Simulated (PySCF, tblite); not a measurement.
# N2H4: protonation, NMR shifts, part 2 of 2

tblite 0.8.0 and PySCF 2.14.0. Atoms count from 0.

## Step 15: Single point (N₂H₅+): wB97X-D3(BJ)/def2-TZVP in acetonitrile

Geometry: PBE0-D3(BJ)/def2-SVP.

The job: settings as JSON, then the geometry in Å.

```
{"job": {"kind": "sp", "xc": "wB97X", "basis": "def2-TZVP", "d3": "d3bj", "grid": 2, "solvent": "acetonitrile"}, "charge": 1, "multiplicity": 1}
N     -0.284627     0.301583     0.226451
N      0.865215    -0.363094    -0.259395
H     -1.052600     0.190813    -0.453395
H     -0.645020     0.013724     1.155126
H      1.639404    -0.216771     0.389475
H      0.670907    -1.362173    -0.336054
H     -0.098810     1.315564     0.265479
```

Output:

```text
final grid: 48848 points
cycle   1  E = -112.4223402278  dE = -1.546e-03  |g| = 1.987e-02  |ddm| = 1.398e-01
cycle   2  E = -112.4224687011  dE = -1.285e-04  |g| = 1.470e-02  |ddm| = 4.276e-02
cycle   3  E = -112.4225114587  dE = -4.276e-05  |g| = 3.471e-03  |ddm| = 9.244e-03
cycle   4  E = -112.4225187057  dE = -7.247e-06  |g| = 6.466e-04  |ddm| = 8.842e-03
cycle   5  E = -112.4225190578  dE = -3.521e-07  |g| = 1.407e-04  |ddm| = 1.881e-03
cycle   6  E = -112.4225190757  dE = -1.787e-08  |g| = 2.789e-05  |ddm| = 6.626e-04
cycle   7  E = -112.4225190765  dE = -8.691e-10  |g| = 9.196e-06  |ddm| = 1.408e-04
converged SCF energy = -112.4225190765
```

It took 1.3 s on 1 thread of Arm Neoverse V1, shared host.

## Step 16: Protonation: wB97X-D3(BJ)/def2-TZVP

This step combines the energies above: geometries from PBE0-D3(BJ)/def2-SVP, zero-point and thermal terms from PBE0-D3(BJ)/def2-SVP.

The job: settings as JSON, then the geometry in Å.

```
{"job": {"kind": "pa", "geom": {"xc": "PBE0", "basis": "def2-SVP", "d3": "d3bj", "grid": 1}, "hess": 1, "level": {"xc": "wB97X", "basis": "def2-TZVP", "d3": "d3bj", "solvents": ["chloroform", "acetonitrile"]}}, "charge": 0, "multiplicity": 1}
N      0.541370    -0.427655     0.247175
N     -0.539531     0.462981     0.177760
H      0.203706    -1.334289     0.560684
H      1.010997    -0.568330    -0.648480
H     -0.202234     1.407059     0.348773
H     -1.008263     0.464329    -0.729341
```

Output (the driver's rows laid out field by field):

```text
protonation site by site, wB97X-D3(BJ)/def2-TZVP // PBE0-D3(BJ)/def2-SVP

row 1
  formula                 H5N2
  charge                  1
  multiplicity            1
  smiles                  N[NH3+]
  kept                    yes
  pieces                  1
  point_group             Cs
  atom                    0
  element                 N
  electronic              905.64
  enthalpy                873.31
  free_energy             843.76
  solution                chloroform 1086.94, acetonitrile 1143.19
  share_gas               1.0
  share_solution          chloroform 1.0, acetonitrile 1.0
```

Energy given off on adding a proton (kJ/mol, gas phase, 298 K for the thermal columns):

| site | product | electronic | enthalpy | free energy |
| --- | --- | --- | --- | --- |
| N0 | N[NH3+] | 905.6 | 873.3 | 843.8 |

Free energies in a continuum (kJ/mol, same sign; the bare proton is left unsolvated, so these are no solution acidities or basicities): acetonitrile: N0 1143.2; chloroform: N0 1086.9.

## Step 17: NMR shifts: GIAO PBE0/pcSseg-1

The job: settings as JSON, then the geometry in Å.

```
{"job": {"kind": "nmr", "xc": "PBE0", "basis": "pcSseg-1", "pop": false}, "charge": 0, "multiplicity": 1}
N      0.541370    -0.427655     0.247175
N     -0.539531     0.462981     0.177760
H      0.203706    -1.334289     0.560684
H      1.010997    -0.568330    -0.648480
H     -0.202234     1.407059     0.348773
H     -1.008263     0.464329    -0.729341
```

Level: GIAO PBE0/pcSseg-1 NMR shielding, non-relativistic, gas phase.

Output:

```text
coarse grid: 4608 points
cycle   1  E = -111.6934411596  dE =  8.759e-02  |g| = 3.239e-01  |ddm| = 1.951e+00
cycle   2  E = -111.6925918278  dE =  8.493e-04  |g| = 3.423e-01  |ddm| = 5.044e-01
cycle   3  E = -111.7167454133  dE = -2.415e-02  |g| = 4.251e-02  |ddm| = 2.485e-01
cycle   4  E = -111.7170759712  dE = -3.306e-04  |g| = 4.670e-03  |ddm| = 2.683e-02
cycle   5  E = -111.7170804972  dE = -4.526e-06  |g| = 5.299e-04  |ddm| = 3.876e-03
final grid: 43472 points
cycle   6  E = -111.7226947344  dE = -8.996e-06  |g| = 6.835e-03  |ddm| = 1.062e-02
cycle   7  E = -111.7226897910  dE =  4.943e-06  |g| = 8.461e-03  |ddm| = 9.607e-03
cycle   8  E = -111.7227044732  dE = -1.468e-05  |g| = 1.904e-04  |ddm| = 5.318e-03
cycle   9  E = -111.7227044796  dE = -6.450e-09  |g| = 2.550e-05  |ddm| = 1.485e-04
cycle  10  E = -111.7227044798  dE = -2.047e-10  |g| = 7.247e-06  |ddm| = 3.927e-05
converged SCF energy = -111.7227044798

GIAO shielding tensors (ppm)
atom      isotropic    diamagn.    paramagn.     s11        s22        s33       span
  0 N      203.216     310.788    -107.572    155.077    192.782    261.789    106.712
  1 N      203.217     310.787    -107.570    155.076    192.785    261.791    106.715
  2 H       29.132      30.072      -0.940     22.509     27.310     37.576     15.067
  3 H       29.262      30.561      -1.299     21.781     28.180     37.825     16.044
  4 H       29.132      30.069      -0.937     22.510     27.310     37.576     15.067
  5 H       29.262      30.561      -1.299     21.781     28.180     37.825     16.044
```

Wall time 0.99 s (1 thread of Arm Neoverse V1, shared host).

Shifts follow as δ = σ(reference) − σ, with reference shieldings (ppm) from runs at the same level and on the same kind of geometry: 1H TMS 31.27, 15N NH3 265.7. The references are single molecules in the gas phase, so shifts against H2O, NH3, PH3, H3PO4 or CFCl3 are not on the usual liquid scales and can be off by tens of ppm. Atoms listed in one row are averaged.

| atoms | environment | σ (ppm) | δ (ppm) |
| --- | --- | --- | --- |
| H2, H3, H4, H5 | hydrogen on a nitrogen bonded to N | 29.20 | 2.07 |
| N0, N1 | nitrogen bonded to N, 2 H | 203.2 | 62.5 |

## Step 18: NMR shifts (N2H5+): GIAO PBE0/pcSseg-1

The job: settings as JSON, then the geometry in Å.

```
{"job": {"kind": "nmr", "xc": "PBE0", "basis": "pcSseg-1", "pop": false}, "charge": 1, "multiplicity": 1}
N     -0.284627     0.301583     0.226451
N      0.865215    -0.363094    -0.259395
H     -1.052600     0.190813    -0.453395
H     -0.645020     0.013724     1.155126
H      1.639404    -0.216771     0.389475
H      0.670907    -1.362173    -0.336054
H     -0.098810     1.315564     0.265479
```

Level: GIAO PBE0/pcSseg-1 NMR shielding, non-relativistic, gas phase.

Output:

```text
coarse grid: 5224 points
cycle   1  E = -112.0359102538  dE =  4.267e-01  |g| = 3.273e-01  |ddm| = 2.009e+00
cycle   2  E = -112.0358644678  dE =  4.579e-05  |g| = 3.664e-01  |ddm| = 4.563e-01
cycle   3  E = -112.0612553077  dE = -2.539e-02  |g| = 4.639e-02  |ddm| = 2.010e-01
cycle   4  E = -112.0616214782  dE = -3.662e-04  |g| = 6.469e-03  |ddm| = 2.563e-02
cycle   5  E = -112.0616275878  dE = -6.110e-06  |g| = 2.636e-03  |ddm| = 4.821e-03
final grid: 48848 points
cycle   6  E = -112.0651948884  dE = -9.868e-06  |g| = 9.900e-03  |ddm| = 1.362e-02
cycle   7  E = -112.0651875602  dE =  7.328e-06  |g| = 1.167e-02  |ddm| = 1.177e-02
cycle   8  E = -112.0652149200  dE = -2.736e-05  |g| = 2.199e-04  |ddm| = 6.335e-03
cycle   9  E = -112.0652149280  dE = -8.009e-09  |g| = 3.744e-05  |ddm| = 1.391e-04
cycle  10  E = -112.0652149281  dE = -1.436e-10  |g| = 3.281e-05  |ddm| = 4.751e-05
cycle  11  E = -112.0652149283  dE = -2.054e-10  |g| = 1.586e-06  |ddm| = 1.599e-05
converged SCF energy = -112.0652149283

GIAO shielding tensors (ppm)
atom      isotropic    diamagn.    paramagn.     s11        s22        s33       span
  0 N      192.773     312.289    -119.516    173.535    182.015    222.768     49.232
  1 N      189.954     309.570    -119.616    157.279    161.907    250.675     93.396
  2 H       25.336      26.693      -1.357     19.408     21.698     34.902     15.494
  3 H       25.163      26.552      -1.389     18.298     21.695     35.496     17.197
  4 H       27.194      27.714      -0.521     21.428     24.391     35.762     14.335
  5 H       27.194      27.941      -0.747     21.427     24.393     35.763     14.336
  6 H       25.341      26.223      -0.882     19.422     21.699     34.900     15.478
```

It took 1.3 s on 1 thread of Arm Neoverse V1, shared host.

Shifts follow as δ = σ(reference) − σ, with reference shieldings (ppm) from runs at the same level and on the same kind of geometry: 1H TMS 31.27, 15N NH3 265.7. The references are single molecules in the gas phase, so shifts against H2O, NH3, PH3, H3PO4 or CFCl3 are not on the usual liquid scales and can be off by tens of ppm. Atoms listed in one row are averaged.

| atoms | environment | σ (ppm) | δ (ppm) |
| --- | --- | --- | --- |
| H2, H3, H6 | hydrogen on a nitrogen bonded to N | 25.28 | 5.99 |
| H4, H5 | hydrogen on a nitrogen bonded to N | 27.19 | 4.07 |
| N1 | nitrogen bonded to N, 2 H | 190.0 | 75.7 |
| N0 | nitrogen bonded to N, 3 H | 192.8 | 72.9 |

## Step 19: Spectra of the species

The job: settings as JSON, then the geometry in Å.

```
{"job": {"kind": "pa", "geom": {"xc": "PBE0", "basis": "def2-SVP", "d3": "d3bj", "grid": 1}, "hess": 1, "level": {"xc": "wB97X", "basis": "def2-TZVP", "d3": "d3bj", "solvents": ["chloroform", "acetonitrile"]}, "spectra": true}, "charge": 0, "multiplicity": 1}
N      0.541370    -0.427655     0.247175
N     -0.539531     0.462981     0.177760
H      0.203706    -1.334289     0.560684
H      1.010997    -0.568330    -0.648480
H     -0.202234     1.407059     0.348773
H     -1.008263     0.464329    -0.729341
```

Output:

```text
nmr NN +0: GIAO PBE0/pcSseg-1 NMR shielding, non-relativistic, gas phase
nmr N[NH3+] +1: GIAO PBE0/pcSseg-1 NMR shielding, non-relativistic, gas phase
```

It took 2.3 s on 1 thread of Arm Neoverse V1, shared host.

This step only lists the spectra that were run on the species above.

## Step 20: Single point (N2H4): wB97M-D3(BJ)/def2-TZVP

Geometry: PBE0-D3(BJ)/def2-SVP.

The job: settings as JSON, then the geometry in Å.

```
{"job": {"kind": "sp", "xc": "wB97M", "basis": "def2-TZVP", "d3": "d3bj", "grid": 3, "scf": {"conv": 1e-06}}, "charge": 0, "multiplicity": 1}
N      0.541370    -0.427655     0.247175
N     -0.539531     0.462981     0.177760
H      0.203706    -1.334289     0.560684
H      1.010997    -0.568330    -0.648480
H     -0.202234     1.407059     0.348773
H     -1.008263     0.464329    -0.729341
```

Output:

```text
final grid: 67040 points
cycle   1  E = -111.9181891529  dE =  6.373e-02  |g| = 2.850e-01  |ddm| = 1.575e+00
cycle   2  E = -111.9334978767  dE = -1.531e-02  |g| = 1.722e-01  |ddm| = 3.855e-01
cycle   3  E = -111.9387654801  dE = -5.268e-03  |g| = 4.014e-02  |ddm| = 1.067e-01
cycle   4  E = -111.9390980013  dE = -3.325e-04  |g| = 8.152e-03  |ddm| = 3.155e-02
cycle   5  E = -111.9391196553  dE = -2.165e-05  |g| = 1.297e-03  |ddm| = 1.288e-02
cycle   6  E = -111.9391206622  dE = -1.007e-06  |g| = 3.034e-04  |ddm| = 3.816e-03
cycle   7  E = -111.9391207713  dE = -1.091e-07  |g| = 9.493e-05  |ddm| = 1.661e-03
converged SCF energy = -111.9391207713
```

It took 2.4 s on 1 thread of Arm Neoverse V1, shared host.

## Step 21: Single point (N₂H₅+): wB97M-D3(BJ)/def2-TZVP

Geometry: PBE0-D3(BJ)/def2-SVP.

The job: settings as JSON, then the geometry in Å.

```
{"job": {"kind": "sp", "xc": "wB97M", "basis": "def2-TZVP", "d3": "d3bj", "grid": 3, "scf": {"conv": 1e-06}}, "charge": 1, "multiplicity": 1}
N     -0.284627     0.301583     0.226451
N      0.865215    -0.363094    -0.259395
H     -1.052600     0.190813    -0.453395
H     -0.645020     0.013724     1.155126
H      1.639404    -0.216771     0.389475
H      0.670907    -1.362173    -0.336054
H     -0.098810     1.315564     0.265479
```

Output:

```text
final grid: 76848 points
cycle   1  E = -112.2324623809  dE =  4.704e-01  |g| = 4.234e-01  |ddm| = 1.587e+00
cycle   2  E = -112.2565656950  dE = -2.410e-02  |g| = 3.601e-01  |ddm| = 4.208e-01
cycle   3  E = -112.2791290905  dE = -2.256e-02  |g| = 3.673e-02  |ddm| = 1.458e-01
cycle   4  E = -112.2793742514  dE = -2.452e-04  |g| = 1.031e-02  |ddm| = 2.712e-02
cycle   5  E = -112.2793939949  dE = -1.974e-05  |g| = 4.368e-03  |ddm| = 8.466e-03
cycle   6  E = -112.2793979855  dE = -3.991e-06  |g| = 6.609e-04  |ddm| = 3.225e-03
cycle   7  E = -112.2793981432  dE = -1.577e-07  |g| = 1.208e-04  |ddm| = 9.169e-04
converged SCF energy = -112.2793981432
```

Wall time 3.6 s (1 thread of Arm Neoverse V1, shared host); peak memory 0.46 GiB.

## Step 22: Single point (N₂H₄): wB97M-D3(BJ)/def2-TZVP in chloroform

Geometry: PBE0-D3(BJ)/def2-SVP.

The job: settings as JSON, then the geometry in Å.

```
{"job": {"kind": "sp", "xc": "wB97M", "basis": "def2-TZVP", "d3": "d3bj", "grid": 3, "solvent": "chloroform", "scf": {"conv": 1e-06}}, "charge": 0, "multiplicity": 1}
N      0.541370    -0.427655     0.247175
N     -0.539531     0.462981     0.177760
H      0.203706    -1.334289     0.560684
H      1.010997    -0.568330    -0.648480
H     -0.202234     1.407059     0.348773
H     -1.008263     0.464329    -0.729341
```

Output:

```text
final grid: 67040 points
cycle   1  E = -111.9284693475  dE =  5.361e-02  |g| = 2.642e-01  |ddm| = 1.575e+00
cycle   2  E = -111.9426945510  dE = -1.423e-02  |g| = 1.508e-01  |ddm| = 2.954e-01
cycle   3  E = -111.9466390400  dE = -3.944e-03  |g| = 3.878e-02  |ddm| = 8.753e-02
cycle   4  E = -111.9469739536  dE = -3.349e-04  |g| = 8.085e-03  |ddm| = 3.227e-02
cycle   5  E = -111.9470043931  dE = -3.044e-05  |g| = 1.432e-03  |ddm| = 1.540e-02
cycle   6  E = -111.9470063372  dE = -1.944e-06  |g| = 3.799e-04  |ddm| = 5.204e-03
cycle   7  E = -111.9470065376  dE = -2.004e-07  |g| = 9.308e-05  |ddm| = 2.113e-03
converged SCF energy = -111.9470065376
```

It took 2.6 s on 1 thread of Arm Neoverse V1, shared host; peak memory 0.45 GiB.

## Step 23: Single point (N2H5+): wB97M-D3(BJ)/def2-TZVP in chloroform

Geometry: PBE0-D3(BJ)/def2-SVP.

The job: settings as JSON, then the geometry in Å.

```
{"job": {"kind": "sp", "xc": "wB97M", "basis": "def2-TZVP", "d3": "d3bj", "grid": 3, "solvent": "chloroform", "scf": {"conv": 1e-06}}, "charge": 1, "multiplicity": 1}
N     -0.284627     0.301583     0.226451
N      0.865215    -0.363094    -0.259395
H     -1.052600     0.190813    -0.453395
H     -0.645020     0.013724     1.155126
H      1.639404    -0.216771     0.389475
H      0.670907    -1.362173    -0.336054
H     -0.098810     1.315564     0.265479
```

Output:

```text
final grid: 76848 points
cycle   1  E = -112.3385074999  dE =  3.645e-01  |g| = 4.011e-01  |ddm| = 1.588e+00
cycle   2  E = -112.3597415214  dE = -2.123e-02  |g| = 3.411e-01  |ddm| = 3.657e-01
cycle   3  E = -112.3797900682  dE = -2.005e-02  |g| = 3.204e-02  |ddm| = 1.364e-01
cycle   4  E = -112.3799979085  dE = -2.078e-04  |g| = 1.015e-02  |ddm| = 2.801e-02
cycle   5  E = -112.3800189802  dE = -2.107e-05  |g| = 4.481e-03  |ddm| = 8.649e-03
cycle   6  E = -112.3800237360  dE = -4.756e-06  |g| = 7.033e-04  |ddm| = 3.775e-03
cycle   7  E = -112.3800240510  dE = -3.150e-07  |g| = 1.562e-04  |ddm| = 1.622e-03
converged SCF energy = -112.3800240510
```

It took 3.9 s on 1 thread of Arm Neoverse V1, shared host; peak memory 0.49 GiB.

## Step 24: Protonation: wB97M-D3(BJ)/def2-TZVP

This step combines the energies above: geometries from PBE0-D3(BJ)/def2-SVP, zero-point and thermal terms from PBE0-D3(BJ)/def2-SVP.

The job: settings as JSON, then the geometry in Å.

```
{"job": {"kind": "pa", "geom": {"xc": "PBE0", "basis": "def2-SVP", "d3": "d3bj", "grid": 1}, "hess": 1, "level": {"xc": "wB97M", "basis": "def2-TZVP", "d3": "d3bj", "grid": 3, "scf": {"conv": 1e-06}, "solvents": ["chloroform"]}}, "charge": 0, "multiplicity": 1}
N      0.541370    -0.427655     0.247175
N     -0.539531     0.462981     0.177760
H      0.203706    -1.334289     0.560684
H      1.010997    -0.568330    -0.648480
H     -0.202234     1.407059     0.348773
H     -1.008263     0.464329    -0.729341
```

Output (the driver's rows laid out field by field):

```text
protonation site by site, wB97M-D3(BJ)/def2-TZVP // PBE0-D3(BJ)/def2-SVP

row 1
  formula                 H5N2
  charge                  1
  multiplicity            1
  smiles                  N[NH3+]
  kept                    yes
  pieces                  1
  point_group             Cs
  atom                    0
  element                 N
  electronic              893.4
  enthalpy                861.07
  free_energy             831.52
  solution                chloroform 1075.01
  share_gas               1.0
  share_solution          chloroform 1.0
```

Wall time 13 s (1 thread of Arm Neoverse V1, shared host); peak memory 0.49 GiB.

Energy given off on adding a proton (kJ/mol, gas phase, 298 K for the thermal columns):

| site | product | electronic | enthalpy | free energy |
| --- | --- | --- | --- | --- |
| N0 | N[NH3+] | 893.4 | 861.1 | 831.5 |

Free energies in a continuum (kJ/mol, same sign; the bare proton is left unsolvated, so these are no solution acidities or basicities): chloroform: N0 1075.0.

## Step 25: Summary of results

The summary covers parts 1 to 2.

```
                                                               quantity                     value
                              strongest single infrared mode (GFN2-xTB)      995 cm⁻¹, 136 km/mol
                                           zero-point energy (GFN2-xTB)             31.8 kcal/mol
                                                            point group                        C2
                                   rotational constants (main isotopes)  146.08, 25.00, 24.95 GHz
                     proton affinity (−ΔH), N0 (wB97X-D3(BJ)/def2-TZVP)              873.3 kJ/mol
 1H shifts against TMS (PBE0/pcSseg-1, means over atoms taken as alike)                  2.07 ppm
15N shifts against NH3 (PBE0/pcSseg-1, means over atoms taken as alike)                  62.5 ppm
                     proton affinity (−ΔH), N0 (wB97M-D3(BJ)/def2-TZVP)              861.1 kJ/mol
```

What this shows: No mode is imaginary among the 12: a minimum at this level. GFN2-xTB is a fitted tight-binding method: band positions and strengths are rough. Its intensities can rank the bands wrongly. Relaxing lowered the energy by 0.016 eV in 7 steps; the close pair that moved most is N0–N1, from 1.425 to 1.402 Å (PBE0/def2-SVP). The proton affinity (−ΔH) at N0 is 873.3 kJ/mol at wB97X-D3(BJ)/def2-TZVP; zero-point and thermal terms move it by -32.3 kJ/mol from the electronic value. At PBE0/pcSseg-1: The largest span, 107 ppm, is at N0, N1, where the paramagnetic term is -108 ppm.
